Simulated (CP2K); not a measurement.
# B3LYP/6-31G(d) (spherical functions) run of H2O2 (hydrogen peroxide)

What is the energy change on altering one bond length of H2O2 (hydrogen peroxide) at B3LYP/6-31G* (spherical functions)? 

The results are computed with CP2K 2026.2.

4 further runs of the same task are left out: 3 that didn't finish, 1 set aside as unsound or not needed.

**1. The system as given**

The species is H2O2 (4 atoms), meant as a singlet with charge 0. As SMILES, `OO`. The shape is that of a PBE0-D4/def2-TZVP optimisation.

Bond lengths: O1–O2 1.426 Å, O1–H3 0.965 Å, O2–H4 0.965 Å. Angles: O1–O2–H4 101.1°, O2–O1–H3 101.1°.

**2. A single-point energy at B3LYP/6-31G(d) (spherical functions)**

Contents of molecule.xyz:

```xyz
4

O     -0.486800    -0.581100     0.030600
O      0.048300     0.728400     0.206900
H      0.186400    -1.117000     0.467400
H      0.252100     0.969800    -0.704900
```

Contents of qs.inp:

```
&GLOBAL
 PROJECT_NAME qs
 RUN_TYPE ENERGY
 PRINT_LEVEL MEDIUM
&END GLOBAL

&FORCE_EVAL
 METHOD QS
 &DFT
  BASIS_SET_FILE_NAME ./6_31gs.basis
  POTENTIAL_FILE_NAME POTENTIAL
  # Quickstep
  &QS
   METHOD GAPW
   EPS_DEFAULT 1.0E-10
  &END QS
  # plane-wave cutoff in Ry
  &MGRID
   CUTOFF 280
   REL_CUTOFF 50
   NGRIDS 4
  &END MGRID
  &POISSON
   PERIODIC NONE
   POISSON_SOLVER MULTIPOLE
  &END POISSON
  &SCF
   SCF_GUESS ATOMIC
   EPS_SCF 1.0E-07
   MAX_SCF 80
   ADDED_MOS 10
   &DIAGONALIZATION
    ALGORITHM STANDARD
   &END DIAGONALIZATION
   &MIXING
    METHOD DIRECT_P_MIXING
    ALPHA 0.4
   &END MIXING
  &END SCF
  &XC
   &XC_FUNCTIONAL
    &HYB_GGA_XC_B3LYP
    &END HYB_GGA_XC_B3LYP
   &END XC_FUNCTIONAL
   # exact exchange
   &HF
    FRACTION 0.2
    &SCREENING
     EPS_SCHWARZ 1.0E-10
    &END SCREENING
    &MEMORY
     MAX_MEMORY 1050
    &END MEMORY
   &END HF
  &END XC
  # extra output
  &PRINT
   &MOMENTS
    PERIODIC F
    REFERENCE COM
    MAX_MOMENT 1
   &END MOMENTS
   &MO ON
    ENERGIES T
    OCCUPATION_NUMBERS T
    NDIGITS 6
    &EACH
     QS_SCF 0
    &END EACH
    ADD_LAST NUMERIC
   &END MO
   &LOWDIN ON
   &END LOWDIN
   &HIRSHFELD OFF
   &END HIRSHFELD
  &END PRINT
 &END DFT
 # structure
 &SUBSYS
  # box in angstrom
  &CELL
   ABC 7.7 9.1 8.2
   PERIODIC NONE
  &END CELL
  &TOPOLOGY
   COORD_FILE_NAME molecule.xyz
   COORD_FILE_FORMAT XYZ
   &CENTER_COORDINATES
   &END CENTER_COORDINATES
  &END TOPOLOGY
  &KIND O
   BASIS_SET 6-31Gs
   POTENTIAL ALL
   LEBEDEV_GRID 194
   RADIAL_GRID 100
  &END KIND
  &KIND H
   BASIS_SET 6-31Gs
   POTENTIAL ALL
   LEBEDEV_GRID 194
   RADIAL_GRID 100
  &END KIND
 &END SUBSYS
&END FORCE_EVAL
```

Launch:

```sh
$ OMP_NUM_THREADS=1 cp2k.psmp -i qs.inp > qs.out 2>&1
```

Log, shortened:

```text
CP2K| version string:                                       CP2K version 2026.2
[...]
 GLOBAL| Method name                                                        CP2K
[...]
 GLOBAL| Run type                                                         ENERGY
[...]
 DFT| Spin restricted Kohn-Sham (RKS) calculation                            RKS
 DFT| Multiplicity                                                             1
[...]
 DFT| Charge                                                                   0
[...]
 FUNCTIONAL| HYB_GGA_XC_B3LYP:
[...]
 QS| Method:                                                                GAPW
[...]
 QS| Density cutoff [a.u.]:                                                140.0
[...]
 QS| Relative density cutoff [a.u.]:                                        25.0
[...]
                             - Atoms:                                          4
[...]
                             - Spherical basis functions:                     32
[...]
 Number of electrons:                                                         18
[...]
     1 P_Mix/Diag. 0.40E+00    0.8     0.48742275      -151.6980899528 -1.52E+02
[...]
    13 DIIS/Diag.  0.13E-06    0.5     0.00000006      -151.5287537583 -3.69E-13
  *** SCF run converged in    13 steps ***
[...]
  Overlap energy of the core charge distribution:               0.00000008864928
  Self energy of the core charge distribution:               -148.64118837347587
  Core Hamiltonian energy:                                    -11.85334193607822
  Hartree energy:                                              42.69265690247754
  Exchange-correlation energy:                                 -6.35753935586840
  Hartree-Fock Exchange energy:                                -3.42189088713553
[...]
                     Mulliken Population Analysis
 #  Atom  Element  Kind  Atomic population                           Net charge
       1     O        1          8.426495                             -0.426495
       2     O        1          8.426527                             -0.426527
       3     H        2          0.573460                              0.426540
       4     H        2          0.573519                              0.426481
 # Total charge                             18.000000                  0.000000
[...]
  Dipole moment [Debye]
    X=  0.1606308E+01 Y= -0.5402307E+00 Z= -0.8695471E+00  Total=      1.9047798
 ENERGY| Total FORCE_EVAL ( QS ) energy [hartree]           -151.528753758326332
[...]
```

Run time: 8.1 s. Hardware: 1 thread of Arm Neoverse V2, shared host; peak memory 0.4 GiB.

**3. The distorted shape**

Contents of mol.inp:

```
&global
 project mol
 run_type ENERGY
 print_level MEDIUM
&end
&force_eval
 method QS
 &dft
  basis_set_file_name ./6_31gs.basis
  potential_file_name POTENTIAL
  charge 0
  multiplicity 1
  &qs
   method GAPW
   eps_default 1.0E-10
  &end
  &mgrid
   cutoff 280
   rel_cutoff 50
   ngrids 4
  &end
  &poisson
   periodic NONE
   poisson_solver MULTIPOLE
  &end
  &scf
   scf_guess ATOMIC
   eps_scf 1.0E-06
   max_scf 40
   &ot ON
    minimizer DIIS
    preconditioner FULL_SINGLE_INVERSE
   &end
   &outer_scf
    eps_scf 1.0E-06
    max_scf 8
   &end
  &end
  &xc
   &xc_functional
    &hyb_gga_xc_b3lyp
    &end
   &end
   &hf
    fraction 0.2
    &screening
     eps_schwarz 1.0E-10
     screen_on_initial_p F
    &end
    &interaction_potential
     potential_type COULOMB
    &end
    &memory
     max_memory 1050
    &end
   &end
  &end
  &print
   &moments
    periodic F
    reference COM
    max_moment 1
   &end
   &mo_cubes
    nlumo 5
    nhomo -1
    write_cube F
   &end
   &lowdin ON
   &end
   &hirshfeld OFF
   &end
   &mo_molden ON
    ndigits 8
    nlumo 5
   &end
  &end
 &end
 &subsys
  &cell
   abc [angstrom] 8.2 9.5 8.5
   periodic NONE
  &end
  &coord
   SCALED T
   O    0.42611049   0.46914437   0.49701424
   O    0.49136659   0.60698647   0.51775541
   H    0.57388951   0.36760300   0.58951518
   H    0.51622024   0.63239700   0.41048482
  &end
  &kind O
   basis_set 6-31Gs
   potential ALL
   lebedev_grid 194
   radial_grid 100
  &end
  &kind H
   basis_set 6-31Gs
   potential ALL
   lebedev_grid 194
   radial_grid 100
  &end
 &end
&end
```

Launch:

```sh
$ OMP_NUM_THREADS=1 cp2k.psmp -i mol.inp -o mol.out
```

Log, shortened:

```text
CP2K| version string:                                       CP2K version 2026.2
[...]
 GLOBAL| Method name                                                        CP2K
[...]
 GLOBAL| Run type                                                         ENERGY
[...]
 DFT| Spin restricted Kohn-Sham (RKS) calculation                            RKS
 DFT| Multiplicity                                                             1
[...]
 DFT| Charge                                                                   0
[...]
 FUNCTIONAL| HYB_GGA_XC_B3LYP:
[...]
 QS| Method:                                                                GAPW
[...]
 QS| Density cutoff [a.u.]:                                                140.0
[...]
 QS| Relative density cutoff [a.u.]:                                        25.0
[...]
                             - Atoms:                                          4
[...]
                             - Spherical basis functions:                     32
[...]
 Number of electrons:                                                         18
[...]
     1 OT DIIS     0.80E-01    0.8     1.15780322      -144.1135228702 -1.44E+02
[...]
     4 OT DIIS     0.80E-01    0.6     0.00000064      -151.4089303527 -2.45E-11
  *** SCF run converged in     4 steps ***
[...]
  Overlap energy of the core charge distribution:               0.00000004432217
  Self energy of the core charge distribution:               -148.64118837347587
  Core Hamiltonian energy:                                    -12.37963647267512
  Hartree energy:                                              43.15273741059270
  Exchange-correlation energy:                                 -6.20419217676795
  Hartree-Fock Exchange energy:                                -3.36676133219952
[...]
                     Mulliken Population Analysis
 #  Atom  Element  Kind  Atomic population                           Net charge
       1     O        1          8.215956                             -0.215956
       2     O        1          8.366050                             -0.366050
       3     H        2          0.851227                              0.148773
       4     H        2          0.566767                              0.433233
 # Total charge                             18.000000                 -0.000000
[...]
 HOMO - LUMO gap [eV] :    3.894076
 ENERGY| Total FORCE_EVAL ( QS ) energy [hartree]           -151.408930352734984
[...]
```

Run time: 1.7 min. Hardware: 1 thread of Arm Neoverse V2, shared host; peak memory 0.44 GiB.

**4. What came out**

At B3LYP/6-31G* (spherical functions):

| quantity | value |
| --- | --- |
| first shape: total energy | -151.52875 Eh |
| first shape: dipole moment | 1.90 D |
| first shape: HOMO energy | -7.31 eV |
| first shape: LUMO energy | 1.13 eV |
| first shape: HOMO–LUMO gap | 8.45 eV |
| distorted shape: total energy | -151.40893 Eh |
| distorted shape: dipole moment | 1.77 D |
| distorted shape: HOMO energy | -7.33 eV |
| distorted shape: LUMO energy | -3.43 eV |
| distorted shape: HOMO–LUMO gap | 3.89 eV |
| energy change with the O1–H3 bond stretched from 0.965 to 1.737 Å | 3.261 eV |

In words: One bond (distorted shape) is far stretched, which a spin-restricted single reference describes badly; a broken-symmetry solution may lie lower. With the O1–H3 bond stretched from 0.965 to 1.737 Å the energy rises by 3.26 eV (315 kJ/mol). The first shape isn't relaxed at this level, so the change isn't measured from a minimum. A restricted reference can't describe the breaking bond well at this length.
